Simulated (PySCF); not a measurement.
The electron affinity along group 16

Calculated with PySCF 2.14 from differences of total energies of unrestricted determinants, without spin-orbit coupling. Values in eV. The last column holds reference values (measured affinities from photodetachment; the arrow runs from anion to atom). Unmarked ones compare directly (S terms, centres of terms, or small fine structure); those marked * lie between the lowest fine-structure levels and include a spin-orbit shift.

```tsv
element	configurations	UHF	MP2 (valence)	SCS-MP2 (valence)	CCSD (valence)	CCSD(T) (valence)	LDA	reference
O (aug-cc-pVQZ-DK, spin-free X2C)	[He] 2s2 2p5 → [He] 2s2 2p4	-0.580	1.486	1.464	1.235	1.393	2.054	1.461
S (aug-cc-pVQZ-DK, spin-free X2C)	[Ne] 3s2 3p5 → [Ne] 3s2 3p4	0.871	2.005	2.016	1.934	2.024	2.383	2.077 *
Se (aug-cc-pVQZ-DK, spin-free X2C)	[Ar] 3d10 4s2 4p5 → [Ar] 3d10 4s2 4p4	0.927	1.935	1.946	1.909	1.989	2.346	2.021 *
Te (aug-cc-pVQZ-DK3, spin-free X2C)	[Kr] 4d10 5s2 5p5 → [Kr] 4d10 5s2 5p4	1.056	1.935	1.949	1.938	2.009	2.324	1.971 *
Po (aug-cc-pVQZ-DK3, spin-free X2C)	[Xe] 4f14 5d10 6s2 6p5 → [Xe] 4f14 5d10 6s2 6p4	0.922	1.781	1.796	1.794	1.866	n/a	n/a
```

The highest occupied level of the anion is positive for O⁻ at LDA; S⁻ at LDA; Se⁻ at LDA; Te⁻ at LDA, so there the basis helps to hold the electron.

For Po a determinant mixes LS terms or the coupling is close to jj, so these rows are model values.

"Valence" correlates the outer s and p shells and, in groups 3 to 12 and the f block, the outer d or f shell, open or full, or the next shell where the ion has no valence electron left; the wider scheme adds the next inner shell.
